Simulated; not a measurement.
Input for the program: R-B2PLYP/def2-TZVPPD on NH3 (SMILES N). Files ending in .json are basis or fitting sets from the Basis Set Exchange.

Input:
```yaml
crystal:
  periodic: [false, false, false]
  atoms:
    - {symbol: N, position_ang: [0.25419491, -0.02502157, 3.12747617]}
    - {symbol: H, position_ang: [0.61181240, 0.81848735, 3.56749267]}
    - {symbol: H, position_ang: [-0.51666616, -0.37513794, 3.68979665]}
    - {symbol: H, position_ang: [0.99452396, -0.72285583, 3.14782512]}
basis:
  gaussian:
    orbitals: def2-TZVPPD.json
hamiltonian:
  xc: {name: B2PLYP}
magnetization: {spin_polarized: false}
correlation: {electrons: outside_noble_gas}
scf: {lower_state_search: off}
```

Q: What total energy does the run end on?

A: -56.5384 hartree.
